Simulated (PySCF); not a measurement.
Gas-phase reaction: 2 Al + 2 H + 4 Cl + O₂ ⇌ 2 AlCl₂OH

Energies from PySCF (xtb for GFN2), thermal terms from the rigid-rotor harmonic-oscillator model, ideal gas at 1 bar. † marks an energy on the PBE0/def2-TZVP geometry and frequencies; other levels use their own. MP2 freezes the core. Open shells (unrestricted): Al (multiplicity 2, electronic degeneracy 6), H (multiplicity 2), Cl (multiplicity 2, electronic degeneracy 6), O₂ (multiplicity 3); the rest are closed-shell singlets. GFN2 has no spin-polarisation term. Spin-orbit splitting is ignored; it lowers the true energy and changes the entropy of Al, Cl. AlCl₂OH: computed as isolated molecules; such fragments, hydroxides, amides, oligomers or adducts are transient or little studied in the gas. MP2 isn't extrapolated to the basis-set limit; its ΔH°(298 K) is -2895.3 kJ in def2-SVP and -3077.8 kJ in def2-TZVPP. The harmonic model lacks anharmonicity and excited electronic states, which grow with temperature; levels with a mode under 35 cm⁻¹ are left out. Warning, point group unlike the PBE0 one: AlCl₂OH (GFN2-xTB).

| level | ΔE electronic, kJ | ΔH°(298 K), kJ | ΔS°(298 K), J/K | ΔG°(2500 K), kJ |
|---|---|---|---|---|
| GFN2-xTB | -3834 | -3783 | -787 | -1783 |
| M06-2X/def2-TZVP† | -3093 | -3038 | -790 | -1021 |
| MP2/def2-SVP† | -2950 | -2895 | -790 | -878 |
| PBE/def2-TZVP† | -2977 | -2922 | -790 | -904 |
| PBE0/def2-SVP† | -2960 | -2905 | -790 | -887 |
| PBE0/def2-TZVP | -2993 | -2938 | -790 | -921 |
| LDA/def2-TZVP† | -3317 | -3262 | -790 | -1244 |
| ωB97X-V/def2-TZVP† | -3054 | -2999 | -790 | -981 |
ΔH° is lowest at GFN2-xTB and highest at MP2/def2-SVP†. No reference value is set beside these.
